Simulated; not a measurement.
We consider HgI2 (Cmc2₁, No. 36), described by r²SCAN-D4 (PAW).

Settings: plane-wave cutoff 500 eV, 10×10×4 k mesh (along the axes of the cell as run), gaussian smearing 0.02 eV, scalar-relativistic PAW data made under PBE.

Computed at the level's own relaxed cell.

Task: Predict the volume per atom and band gap.

Result: 
volume per atom: 40.95 Å³/atom
band gap: 2.28 eV (on the SCF k mesh)

Spin–orbit coupling is not included; with these elements it can move the gap by several tenths of an eV or more.

The computed numbers hold no vibrational or temperature effects.

Cost on a shared machine: very roughly 40 core-minutes.

The program is an electronic-structure code.
